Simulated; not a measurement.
# Relaxing curium (dhcp)

Method: DFT, PBE, plane waves (420 eV) with PAW, scalar-relativistic.

k-point mesh 10×10×3, Fermi-Dirac smearing 0.05 eV, starting moments 7.00 ×4 μB. The volume is held at 103.0 % of the element's usual volume; shape and atoms relax.

Starting structure:

```yaml
crystal:
  lattice:
    - [3.5222800764, 0.0, 0.0]
    - [-1.7611400383, 3.0503840254, 0.0]
    - [0.0, 0.0, 11.5037667297]
  atoms:
    - { symbol: Cm, position: [0.0, 0.0, 0.0], spin: 7.0 }
    - { symbol: Cm, position: [0.0, 0.0, 0.5], spin: 7.0 }
    - { symbol: Cm, position: [0.3333333333, 0.6666666667, 0.25], spin: 7.0 }
    - { symbol: Cm, position: [0.6666666667, 0.3333333333, 0.75], spin: 7.0 }
hamiltonian:
  xc: pbe
  pseudopotentials:
    kind: paw
    paw:
      Cm: "pseudopotentials/Cm.paw"
basis:
  ecutwfc: 420
  fft_grid_basis: typed
kpoints:
  mp_grid: { grid: [10, 10, 3], shift: [0, 0, 0] }
magnetization:
  spin_polarized: true
scf:
  occupations: { method: fermi_dirac, width: 0.05 }
relax:
  max_steps: 60
  f_tol: 0.01
  cell: { fix: [volume] }
```

**Question.** What cell and pressure does it end with?

**Answer.** P6_3/mmc (spin ignored) with a = 3.533 Å, c = 11.433 Å (c/a = 3.236), at -0.2 GPa.

**Question.** How much energy does the relaxation gain?

**Answer.** 0.5 meV per atom.

Path of the relaxation (the plane waves are chosen anew near the end, which can shift the energy a little):

| step | E − E(final) (meV/atom) | V (Å³/atom) | P (GPa) | max force (eV/Å) |
| --- | --- | --- | --- | --- |
| 0 | 0.45 | 30.900 | -0.18 | 0.000 |
| 1 | 0.01 | 30.900 | -0.18 | 0.000 |
| 2 | 0.00 | 30.900 | -0.18 | 0.000 |

**Question.** Which magnetic state does it end in?

**Answer.** ferromagnetic, net 6.97 μB per atom; moments 6.82 ×2, 6.80 ×2 μB.

The f occupation was not exhaustively searched.

Time and hardware: the PBE relaxation behind this (4 atoms in its input) took 36 s of wall time on 4 threads (processor not recorded). The program was a development build.
